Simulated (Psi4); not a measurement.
# NH (imidogen) at UCCSD/aug-cc-pVTZ, part 2 of 2

Psi4 1.11.

**3. The doublet cation**

The input, hn.py:

```python
import psi4

psi4.set_memory('1600 MB')
psi4.set_num_threads(1)
psi4.set_output_file('psi4.out', False)

geom = psi4.geometry("""
1 2
N      0.000000     0.000000     0.000000
H      0.000000     0.000000     1.036210
symmetry c1
no_reorient
no_com
""")

options = {'basis': 'aug-cc-pVTZ', 'reference': 'uhf', 'puream': True, 'e_convergence': 1e-09, 'd_convergence': 1e-08, 'scf_type': 'pk', 'num_frozen_docc': 1, 'maxiter': 100}
psi4.set_options(options)

result = psi4.energy("ccsd", molecule=geom)
print(f'total energy {result:.8f} hartree = {result * 27.211386:.5f} eV')
```

The run is started by

```console
$ python hn.py
```

psi4.out:

```text
Psi4 1.11 release

   => Loading Basis Set <=

    Name: AUG-CC-PVTZ
    Role: ORBITAL
    Keyword: BASIS

         ---------------------------------------------------------
                                   SCF
                              UHF Reference
                        1 Threads,   1525 MiB Core
         ---------------------------------------------------------

  ==> Geometry <==

    Molecular point group: c1
    Full point group: C_inf_v

    Geometry (in Angstrom), charge = 1, multiplicity = 2:

       Center              X                  Y                   Z               Mass
    ------------   -----------------  -----------------  -----------------  -----------------
         N            0.000000000000     0.000000000000     0.000000000000    14.003074004430
         H            0.000000000000     0.000000000000     1.036210000000     1.007825032230

  Running in c1 symmetry.

  Rotational constants: A = ************  B =     15.57815  C =     15.57815 [cm^-1]
  Rotational constants: A = ************  B = 467021.09731  C = 467021.09731 [MHz]
  Nuclear repulsion =    3.574797072687968

  Charge       = 1
  Multiplicity = 2
  Electrons    = 7
  Nalpha       = 4
  Nbeta        = 3

  ==> Algorithm <==

  SCF Algorithm Type is PK.
  DIIS enabled.
  MOM disabled.
  Fractional occupation disabled.
  Guess Type is SAD.
  Energy threshold   = 1.00e-09
  Density threshold  = 1.00e-08
  Integral threshold = 1.00e-12

  ==> Primary Basis <==

  Basis Set: AUG-CC-PVTZ
    Blend: AUG-CC-PVTZ
    Number of shells: 23
    Number of basis functions: 69
    Number of Cartesian functions: 80
    Spherical Harmonics?: true
    Max angular momentum: 3

  ==> Integral Setup <==

  Using in-core PK algorithm.
   Calculation information:
      Number of atoms:                   2
      Number of AO shells:              23
      Number of primitives:             41
      Number of atomic orbitals:        80
      Number of basis functions:        69

      Integral cutoff                 1.00e-12
      Number of threads:                 1

  Performing in-core PK
  Using 5834640 doubles for integral storage.
  We computed 38226 shell quartets total.
  Whereas there are 38226 unique shell quartets.

  ==> DiskJK: Disk-Based J/K Matrices <==

    J tasked:                  Yes
    K tasked:                  Yes
    wK tasked:                  No
    Memory [MiB]:             1144
    Schwarz Cutoff:          1E-12

  Minimum eigenvalue in the overlap matrix is 4.7567414192E-04.
  Reciprocal condition number of the overlap matrix is 9.6490825051E-05.
    Using symmetric orthogonalization.

  ==> Pre-Iterations <==

  SCF Guess: Superposition of Atomic Densities via on-the-fly atomic UHF (no occupation information).

   -------------------------
    Irrep   Nso     Nmo
   -------------------------
     A         69      69
   -------------------------
    Total      69      69
   -------------------------

  ==> Iterations <==

                        Total Energy        Delta E     RMS |[F,P]|

   @UHF iter SAD:   -54.06155113363465   -5.40616e+01   0.00000e+00
   @UHF iter   1:   -54.43086812695678   -3.69317e-01   5.10567e-03 ADIIS/DIIS
   @UHF iter   2:   -54.50657900075311   -7.57109e-02   1.35912e-03 ADIIS/DIIS
   @UHF iter   3:   -54.50979540524344   -3.21640e-03   3.05144e-04 ADIIS/DIIS
   @UHF iter   4:   -54.51017909545256   -3.83690e-04   9.17102e-05 DIIS
   @UHF iter   5:   -54.51022300642113   -4.39110e-05   3.06084e-05 DIIS
   @UHF iter   6:   -54.51022947155554   -6.46513e-06   1.14095e-05 DIIS
   @UHF iter   7:   -54.51023069268685   -1.22113e-06   2.64820e-06 DIIS
   @UHF iter   8:   -54.51023075406782   -6.13810e-08   2.88636e-07 DIIS
   @UHF iter   9:   -54.51023075443895   -3.71131e-10   4.37651e-08 DIIS
   @UHF iter  10:   -54.51023075444758   -8.62599e-12   9.08940e-09 DIIS
  Energy and wave function converged.

  ==> Post-Iterations <==

   @Spin Contamination Metric:   6.671803473E-03
   @S^2 Expected:                7.500000000E-01
   @S^2 Observed:                7.566718035E-01
   @S   Expected:                5.000000000E-01
   @S   Observed:                5.000000000E-01

    Orbital Energies [Eh]
    ---------------------

    Alpha Occupied:

       1A    -16.210324     2A     -1.590320     3A     -1.051354
       4A     -1.039557

    Alpha Virtual:

       5A     -0.410832     6A     -0.162555     7A     -0.075511
       8A     -0.071501     9A     -0.063956    10A     -0.039861
      11A      0.002298    12A      0.037094    13A      0.038005
      14A      0.163685    15A      0.166042    16A      0.170050
      17A      0.239712    18A      0.284165    19A      0.288497
      20A      0.418003    21A      0.459466    22A      0.460416
      23A      0.478495    24A      0.617518    25A      0.617520
      26A      0.647096    27A      0.650809    28A      0.704100
      29A      0.972780    30A      0.975196    31A      0.985561
      32A      1.119939    33A      1.119945    34A      1.123259
      35A      1.123944    36A      1.326671    37A      1.348826
      38A      1.354326    39A      1.401201    40A      1.401904
      41A      1.720700    42A      1.795901    43A      1.811319
      44A      1.815746    45A      2.801994    46A      2.950078
      47A      2.991600    48A      3.486475    49A      3.486483
      50A      3.527310    51A      3.628133    52A      3.635597
      53A      4.115481    54A      4.289037    55A      4.297798
      56A      4.358425    57A      4.358458    58A      4.461934
      59A      4.511776    60A      4.512406    61A      4.631342
      62A      4.631737    63A      4.790943    64A      4.792932
      65A      5.463779    66A      5.478154    67A      5.579972
      68A      5.836681    69A     11.289183

    Beta Occupied:

       1A    -16.173757     2A     -1.453820     3A     -1.008091

    Beta Virtual:

       4A     -0.382051     5A     -0.310012     6A     -0.156336
       7A     -0.068905     8A     -0.060823     9A     -0.048256
      10A     -0.034782    11A      0.004950    12A      0.038266
      13A      0.046177    14A      0.174947    15A      0.178580
      16A      0.178774    17A      0.245364    18A      0.289298
      19A      0.303351    20A      0.463058    21A      0.469446
      22A      0.489785    23A      0.505633    24A      0.620290
      25A      0.620426    26A      0.646828    27A      0.658154
      28A      0.713175    29A      0.986492    30A      0.987878
      31A      1.012402    32A      1.134337    33A      1.134352
      34A      1.185838    35A      1.187381    36A      1.335067
      37A      1.349525    38A      1.373773    39A      1.411707
      40A      1.413187    41A      1.739315    42A      1.812590
      43A      1.822105    44A      1.857810    45A      2.805623
      46A      3.006930    47A      3.068898    48A      3.490568
      49A      3.490641    50A      3.541178    51A      3.627612
      52A      3.651291    53A      4.133875    54A      4.289818
      55A      4.312750    56A      4.409935    57A      4.410310
      58A      4.479640    59A      4.600427    60A      4.606815
      61A      4.663764    62A      4.667128    63A      4.804771
      64A      4.865155    65A      5.470279    66A      5.514171
      67A      5.592840    68A      5.851902    69A     11.316082

    Final Occupation by Irrep:
              A
    DOCC [     3 ]
    SOCC [     1 ]
    NA   [     4 ]
    NB   [     3 ]

  @UHF Final Energy:   -54.51023075444758

   => Energetics <=

    Nuclear Repulsion Energy =              3.5747970726879683
    One-Electron Energy =                 -77.6428324044297256
    Two-Electron Energy =                  19.5578045772941778
    Total Energy =                        -54.5102307544475764

  UHF NO Occupations:
  HONO-2 :    2  A 1.9994537
  HONO-1 :    3  A 1.9972078
  HONO-0 :    4  A 1.0000000
  LUNO+0 :    5  A 0.0027922
  LUNO+1 :    6  A 0.0005463
  LUNO+2 :    7  A 0.0000015
  LUNO+3 :    8  A 0.0000000

Computation Completed

Properties will be evaluated at   0.000000,   0.000000,   0.000000 [a0]

Properties computed using the SCF density matrix

 Multipole Moments:

 ------------------------------------------------------------------------------------
     Multipole            Electronic (a.u.)      Nuclear  (a.u.)        Total (a.u.)
 ------------------------------------------------------------------------------------

 L = 1.  Multiply by 2.5417464519 to convert [e a0] to [Debye]
 Dipole X            :          0.0000000            0.0000000            0.0000000
 Dipole Y            :         -0.0000000            0.0000000           -0.0000000
 Dipole Z            :         -1.0120812            1.9581531            0.9460719
 Magnitude           :                                                    0.9460719

 ------------------------------------------------------------------------------------

	total time  =          1 seconds =       0.02 minutes
 MINTS: Wrapper to libmints.

   Calculation information:
      Number of threads:                 1
      Number of atoms:                   2
      Number of AO shells:              23
      Number of SO shells:              23
      Number of primitives:             41
      Number of atomic orbitals:        80
      Number of basis functions:        69

      Number of irreps:                  1
      Integral cutoff                 1.00e-12
      Number of functions per irrep: [  69 ]

 OEINTS: Overlap, kinetic, potential, dipole, and quadrupole integrals
         stored in file 35.

      Computing two-electron integrals...done
      Computed 564134 non-zero two-electron integrals.
        Stored in file 33.

	Wfn Parameters:
	--------------------
	Wavefunction         = CCSD
	Number of irreps     = 1
	Number of MOs        = 69
	Number of active MOs = 68
	AO-Basis             = NONE
	Semicanonical        = false
	Reference            = UHF
	Print Level          = 1

	IRREP	# MOs	# FZDC	# DOCC	# SOCC	# VIRT	# FZVR
	-----	-----	------	------	------	------	------
	 A	   69	    1	    2	    1	    65	    0
	Transforming integrals...
	IWL integrals will be deleted.
	(OO|OO)...
	Presorting SO-basis two-electron integrals.
	Sorting File: SO Ints (nn|nn) nbuckets = 1
	Constructing frozen core operators
	Starting AA/AB first half-transformation.
	Sorting AA/AB half-transformed integrals.
	Starting BB first half-transformation.
	Sorting BB half-transformed integrals.
	First half integral transformation complete.
	Starting AA second half-transformation.
	Starting AB second half-transformation.
	Starting BB second half-transformation.
	Two-electron integral transformation complete.
	(OO|OV)...
	Starting AA second half-transformation.
	Starting AB second half-transformation.
	Starting BB second half-transformation.
	Two-electron integral transformation complete.
	(OO|VV)...
	Starting AA second half-transformation.
	Starting AB second half-transformation.
	Starting BB second half-transformation.
	Two-electron integral transformation complete.
	(OV|OO)...
	Starting AA/AB first half-transformation.
	Sorting AA/AB half-transformed integrals.
	Starting BB first half-transformation.
	Sorting BB half-transformed integrals.
	First half integral transformation complete.
	Starting AA second half-transformation.
	Starting AB second half-transformation.
	Starting BB second half-transformation.
	Two-electron integral transformation complete.
	(OV|OV)...
	Starting AA second half-transformation.
	Starting AB second half-transformation.
	Starting BB second half-transformation.
	Two-electron integral transformation complete.
	(OV|VV)...
	Starting AA second half-transformation.
	Starting AB second half-transformation.
	Starting BB second half-transformation.
	Two-electron integral transformation complete.
	(VV|OO)...
	Starting AA/AB first half-transformation.
	Sorting AA/AB half-transformed integrals.
	Starting BB first half-transformation.
	Sorting BB half-transformed integrals.
	First half integral transformation complete.
	Starting AA second half-transformation.
	Starting AB second half-transformation.
	Starting BB second half-transformation.
	Two-electron integral transformation complete.
	(VV|OV)...
	Starting AA second half-transformation.
	Starting AB second half-transformation.
	Starting BB second half-transformation.
	Two-electron integral transformation complete.
	(VV|VV)...
	Starting AA second half-transformation.
	Starting AB second half-transformation.
	Starting BB second half-transformation.
	Two-electron integral transformation complete.
	Frozen core energy     =    -45.75444974353920

	Size of irrep 0 of <AB|CD> integrals:      4.326 (MW) /     34.611 (MB)
	Total:                                     4.326 (MW) /     34.611 (MB)

	Size of irrep 0 of <ab|cd> integrals:      4.601 (MW) /     36.808 (MB)
	Total:                                     4.601 (MW) /     36.808 (MB)

	Size of irrep 0 of <Ab|Cd> integrals:     18.404 (MW) /    147.233 (MB)
	Total:                                    18.404 (MW) /    147.233 (MB)

	Size of irrep 0 of <IA|BC> integrals:      0.824 (MW) /      6.591 (MB)
	Total:                                     0.824 (MW) /      6.591 (MB)

	Size of irrep 0 of <ia|bc> integrals:      0.575 (MW) /      4.600 (MB)
	Total:                                     0.575 (MW) /      4.600 (MB)

	Size of irrep 0 of <Ia|Bc> integrals:      0.849 (MW) /      6.795 (MB)
	Total:                                     0.849 (MW) /      6.795 (MB)

	Size of irrep 0 of <iA|bC> integrals:      0.558 (MW) /      4.462 (MB)
	Total:                                     0.558 (MW) /      4.462 (MB)

	Size of irrep 0 of tIjAb amplitudes:       0.026 (MW) /      0.206 (MB)
	Total:                                     0.026 (MW) /      0.206 (MB)

	Nuclear Rep. energy          =      3.57479707268797
	SCF energy                   =    -54.51023075444758
	One-electron energy          =    -18.51801404121736
	Two-electron (AA) energy     =      1.68004762788361
	Two-electron (BB) energy     =      0.49847505359374
	Two-electron (AB) energy     =      4.00891327614346
	Two-electron energy          =      6.18743595762081
	Reference energy             =    -54.51023075444778

	total time  =          2 seconds =       0.03 minutes
            **************************
            *                        *
            *        CCENERGY        *
            *                        *
            **************************

    Nuclear Rep. energy (wfn)     =    3.574797072687968
    SCF energy          (wfn)     =  -54.510230754447576
    Reference energy    (file100) =  -54.510230754447775

    Input parameters:
    -----------------
    Wave function   =     CCSD
    Reference wfn   =     UHF
    Brueckner       =     No
    Memory (Mbytes) =     1600.0
    Maxiter         =    100
    R_Convergence   =     1.0e-07
    E_Convergence   =     1.0e-09
    Restart         =     Yes
    DIIS            =     Yes
    AO Basis        =     NONE
    ABCD            =     NEW
    Cache Level     =     2
    Cache Type      =     LRU
    Print Level     =     1
    Num. of threads =     1
    # Amps to Print =     10
    Print MP2 Amps? =     No
    Analyze T2 Amps =     No
    Print Pair Ener =     No
    Local CC        =     No
    SCS-MP2         =     False
    SCSN-MP2        =     False
    SCS-CCSD        =     False

MP2 correlation energy -0.1118949529225144
                Solving CC Amplitude Equations
                ------------------------------
  Iter             Energy              RMS        T1Diag      D1Diag    New D1Diag    D2Diag
  ----     ---------------------    ---------   ----------  ----------  ----------   --------
     0        -0.111894952922514    0.000e+00    0.000000    0.000000    0.000000    0.000000
     1        -0.128677201131899    4.502e-02    0.006591    0.000000    0.000000    0.000000
     2        -0.136679405760247    2.205e-02    0.011189    0.000000    0.000000    0.000000
     3        -0.137406765107484    8.077e-03    0.012522    0.000000    0.000000    0.000000
     4        -0.137527431521578    3.481e-03    0.012456    0.000000    0.000000    0.000000
     5        -0.137584146080298    1.733e-03    0.012312    0.000000    0.000000    0.000000
     6        -0.137588274634795    6.061e-04    0.012244    0.000000    0.000000    0.000000
     7        -0.137592328514696    1.556e-04    0.012247    0.000000    0.000000    0.000000
     8        -0.137590815491896    5.028e-05    0.012252    0.000000    0.000000    0.000000
     9        -0.137590255631355    1.887e-05    0.012252    0.000000    0.000000    0.000000
    10        -0.137590377668135    8.526e-06    0.012252    0.000000    0.000000    0.000000
    11        -0.137590355700896    2.509e-06    0.012252    0.000000    0.000000    0.000000
    12        -0.137590309801522    7.277e-07    0.012252    0.000000    0.000000    0.000000
    13        -0.137590269134692    2.333e-07    0.012252    0.000000    0.000000    0.000000
    14        -0.137590262556144    6.653e-08    0.012252    0.000000    0.000000    0.000000
    15        -0.137590261957797    2.864e-08    0.012252    0.000000    0.000000    0.000000
    16        -0.137590262233163    1.286e-08    0.012252    0.000000    0.000000    0.000000

    Iterations converged.

    Largest TIA Amplitudes:
              0  30        -0.0076413678
              1  30        -0.0060078829
              2   2        -0.0056134297
              1  11         0.0050402667
              2  15        -0.0045761868
              0   9        -0.0044724061
              2   7        -0.0042545192
              1   5         0.0037830637
              1   1         0.0037171974
              0  11         0.0035541286

    Largest Tia Amplitudes:
              0   6        -0.0064542722
              0  10        -0.0060024011
              0   2        -0.0059652334
              1   6         0.0058509722
              1  13         0.0058476321
              0  13        -0.0048501543
              1  18         0.0046623641
              1   2         0.0045112402
              0  24         0.0043402315
              0  16         0.0038696008

    Largest TIJAB Amplitudes:
      2   0  29   0        -0.0110074193
      2   1  18  15         0.0108899284
      2   1  15   3         0.0097876880
      1   0  26   0        -0.0093309536
      2   1  25  24        -0.0075902821
      2   0  10   0        -0.0075774002
      2   1  25  12         0.0071780752
      2   1  17  15         0.0071302675
      1   0  14   0         0.0068728710
      2   1  18   2         0.0063745534

    Largest Tijab Amplitudes:
      1   0  27   1         0.0098819671
      1   0  26   0         0.0089676933
      1   0  15   1        -0.0079016504
      1   0  14   0        -0.0068740156
      1   0   9   1         0.0058828788
      1   0   8   0         0.0054706291
      1   0  18  10         0.0052771423
      1   0  18   2         0.0052498327
      1   0  40   1        -0.0049793168
      1   0  39   0        -0.0043979998

    Largest TIjAb Amplitudes:
      1   1   0   0        -0.0966221528
      0   0   0   0         0.0736465993
      0   1   0   0        -0.0417499945
      1   0   0   0         0.0321778094
      2   0  29   0         0.0260449091
      2   0  30   1         0.0248935920
      0   1   0  26        -0.0218643807
      1   0  26   0         0.0215358811
      2   0   9   1         0.0198946431
      1   1   0   4        -0.0198244051

    SCF energy       (wfn)                    =  -54.510230754447576
    Reference energy (file100)                =  -54.510230754447775

    Opposite-spin MP2 correlation energy      =   -0.095358814925278
    Same-spin MP2 correlation energy          =   -0.016536137997236
    Singles MP2 correlation energy            =   -0.000000000000000
    MP2 correlation energy                    =   -0.111894952922514
      * MP2 total energy                      =  -54.622125707370287

    Opposite-spin CCSD correlation energy     =   -0.120387383092370
    Same-spin CCSD correlation energy         =   -0.017202879140793
    Singles CCSD correlation energy           =    0.000000000000000
    CCSD correlation energy                   =   -0.137590262233163
      * CCSD total energy                     =  -54.647821016680936
```

On the terminal:

```text
total energy -54.64782102 hartree = -1487.04295 eV
```

Run time: 9.6 s. Hardware: 1 thread of Intel Xeon 6975P-C (Granite Rapids), shared host; peak memory 0.49 GiB.

**4. Outcome**

The summary covers parts 1 to 2.

Level: UCCSD/aug-cc-pVTZ, 1 core orbital frozen.

| quantity | value |
| --- | --- |
| triplet NH: total energy | -55.14091 Eh |
| triplet NH: HOMO energy (Hartree–Fock orbitals) (highest over α and β) | -13.83 eV |
| triplet NH: LUMO energy (Hartree–Fock orbitals) (lowest over α and β) | 0.80 eV |
| triplet NH: correlation energy (1 core orbital frozen) | -158.4 mEh |
| triplet NH: ⟨S²⟩ of the reference determinant | 2.017 |
| triplet NH: T1 diagnostic | 0.016 |
| doublet cation: total energy | -54.64782 Eh |
| doublet cation: HOMO energy (Hartree–Fock orbitals) (highest over α and β) | -27.43 eV |
| doublet cation: LUMO energy (Hartree–Fock orbitals) (lowest over α and β) | -11.18 eV |
| doublet cation: correlation energy (1 core orbital frozen) | -137.6 mEh |
| doublet cation: ⟨S²⟩ of the reference determinant | 0.757 |
| doublet cation: T1 diagnostic | 0.012 |
| vertical ionisation energy (to the doublet cation) | 13.418 eV |

What this shows: The vertical ionisation energy comes to 13.42 eV (1295 kJ/mol).
